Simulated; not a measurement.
`CCCCN` + H–F → `NCCCF` + CH₄  (substitution at a C–C bond)

Isolated molecules relaxed with PBE0-D4/def2-TZVP; ΔE leaves out vibrations. CCSD(T)/CBS is the MP2 limit (def2-TZVPP, def2-QZVPP) plus CCSD(T) − MP2 in def2-TZVPP, frozen cores. This one scheme is used for every species. Each species was taken in one conformer, which may not be the lowest.

| species | HF/def2-QZVPP energy (Eh) |
| --- | --- |
| `CCCCN` | -212.41428 |
| H–F | -100.07004 |
| `NCCCF` | -272.26550 |
| CH₄ | -40.21664 |

(1) Work out ΔE.

Largest T1 diagnostic among the species: 0.009.

## Answers

(1) ΔE = (-272.26550) + (-40.21664) − (-212.41428) − (-100.07004) = 0.00218 Eh = +5.7 kJ/mol. CCSD(T)/CBS gives +35.8 kJ/mol.

In def2-TZVPP, CCSD(T) changes the Hartree–Fock value by +27.0 kJ/mol (the triples alone add +2.2 kJ/mol) and MP2 changes it by +36.8 kJ/mol. From PBE to PBE0 (25 % exact exchange), in def2-TZVPP and without D4, ΔE moves by +4.8 kJ/mol. The D4 term adds +10.1 kJ/mol with B3LYP and +5.7 kJ/mol with PBE0; it sums over pairs of atoms, weighted by their polarisabilities, and B3LYP, whose exchange is more repulsive, gets the larger term.

B3LYP here is the variant with VWN-RPA as its local correlation; programs differ in this.

Wall times of runs on species here (2 to 16 atoms): PBE0-D4/def2-TZVPP single point (4 runs), 0.15 to 1.9 s each; CCSD(T)/def2-TZVPP single point (4 runs), 0.25 s to 2.9 min each. They ran on 2 to 4 threads of Intel Xeon 6975P-C or Intel Xeon Platinum 8581C (where recorded). Some hosts were shared, so the times are rough. The program was a development build.
